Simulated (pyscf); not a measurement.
F–SiH₂–F + HO–SiH₃ -> F–SiH₂–O–SiH₃ + HF, a four-centre exchange (singlet surface; F–Si, H–O broken, O–Si, F–H formed). Optimised with ωB97X-D3(BJ)/def2-SVP in PySCF. Energies in eV from the separated reactants.

Small-basis levels: PySCF, no dispersion term, spherical d functions. AM1 to PM7: differences of heats of formation from MOPAC. Cost: rough CPU time at the saddle relative to B3LYP/6-31G*, from one job on a shared machine.

| level | barrier | reaction energy | cost |
|---|---|---|---|
| HF/STO-3G | 0.83 | +0.27 | 0.04 |
| MP2/6-31G* | ___ | +0.44 | 0.1 |
| BP86/6-31G* | 0.65 | +0.60 | 1 |
| B3LYP/STO-3G | -0.59 | +0.50 | 0.5 |
| B3LYP/3-21G | -0.52 | +0.48 | 0.7 |
| B3LYP/LANL2DZ | -0.09 | -0.06 | 0.7 |
| M06-2X/6-31G* | 0.60 | +0.44 | 3 |
| B3LYP/6-311+G** | 0.79 | +0.12 | 2 |
| PBE/def2-SVP | 0.34 | +0.39 | 1 |
| B3LYP/def2-SVP | 0.58 | +0.35 | 1 |
| AM1 | 2.21 | +0.35 | – |
| PM3 | ___ | +0.08 | – |
| ωB97M-D3(BJ)/def2-TZVP | ___ | +0.26 | – |

**Question.** Some entries are withheld; supply them.

**Answer.** 
- MP2/6-31G*, barrier: 0.77
- PM3, barrier: 2.20
- ωB97M-D3(BJ)/def2-TZVP, barrier: 0.82

Against the last row the barrier runs from -1.41 (B3LYP/STO-3G) to +1.39 eV (AM1). At B3LYP/STO-3G, B3LYP/3-21G, B3LYP/LANL2DZ, PBE/def2-SVP this geometry lies under one side, so the entry may be no barrier of that level: it is a single point on another level's saddle. ωB97M-D3(BJ)/def2-TZVP has limits of its own. On the reactant side the descent ends in an adduct with a O–Si contact, 0.31 eV over the separated species and 0.45 eV under the saddle at ωB97X-D3(BJ)/def2-TZVP. On the product side the descent ends in a complex, 0.22 eV under the separated species and 0.79 eV under the saddle at ωB97X-D3(BJ)/def2-TZVP. What is counted as formed (O–Si) is already present as a longer contact in the reactant adduct; forming that adduct is a step of its own. One saddle was located; it need not be the lowest between these sides.
